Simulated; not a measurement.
## Relative stability

The two ends of one reaction step of CH6N2O2, singlet (PBE0-D4/def2-TZVP).

A:

H1  (-0.369, -1.381, -0.070)
N2  (-0.412, -0.771, -0.879)
C3  (-0.107, 0.523, -0.658)
O4  (-0.407, 1.283, -1.737)
N5  (0.419, 0.924, 0.436)
H6  (0.343, -0.488, 1.622)
O7  (0.140, -1.416, 1.879)
H8  (-1.035, -0.986, -1.635)
H9  (-0.184, 2.198, -1.545)
H10  (0.634, 1.912, 0.445)
H11  (0.978, -1.799, 2.143)
(Å)

B:

```
11
angstrom
H -0.2108 -1.5502 0.8275
N -0.5288 -0.7597 -0.8040
C -0.1931 0.4620 -0.7130
O -0.4493 1.3540 -1.6962
N 0.4806 0.9646 0.3658
H 0.5715 0.2860 1.1208
O 0.1269 -1.5458 1.7525
H -0.9111 -0.9680 -1.7187
H 0.1311 2.1162 -1.5966
H 0.1979 1.8829 0.6699
H 0.7850 -2.2421 1.7920
```

Basis: def2-TZVPP; cores frozen in the correlated methods. B3LYP uses VWN-RPA correlation.

Q: Which structure is lower at CCSD(T), and by how much? (To be estimated.)

A: Computed: A, by 3.5 kJ/mol (electronic energy, against the other); a gap this small isn't resolved in one triple-zeta basis. By their contacts, A is a complex of CH₄N₂O ([NH][C]([NH2])[OH]) + H₂O and B is a complex of CH₄N₂O ([NH][C]([NH2])[OH]) + H₂O.

All methods give the same order:

```
      method  E(B) − E(A) (kJ/mol)
       SPW92                   5.3
      PBE-D4                   4.5
     BLYP-D4                   4.6
   r2SCAN-D4                   5.6
      B97M-V                   5.0
     PBE0-D4                   5.4
    B3LYP-D4                   5.4
  r2SCAN0-D4                   6.1
    BHLYP-D4                   6.2
CAM-B3LYP-D4                   5.8
     wB97X-V                   5.4
     wB97M-V                   5.1
      B2PLYP                   5.3
    PBE-QIDH                   5.6
  RPA on PBE                   3.1
          HF                   7.1
         MP2                   4.8
        CCSD                   3.9
     CCSD(T)                   3.5
```

T1 diagnostic: at most 0.013.

Labels in which every atom is bracketed show which atoms are joined, not bond orders.

For scale, one of the runs: CCSD(T)/def2-TZVPP, 239 basis functions, launched by `dft run in.yaml --threads 4 --pin off --events-out ev --progress --plain --max-ram 9574MiB`. Hardware: 4 CPU threads of a Oxide Virtual Turin-like, shared host. Wall time 2.4 min; peak host memory 5 GiB.
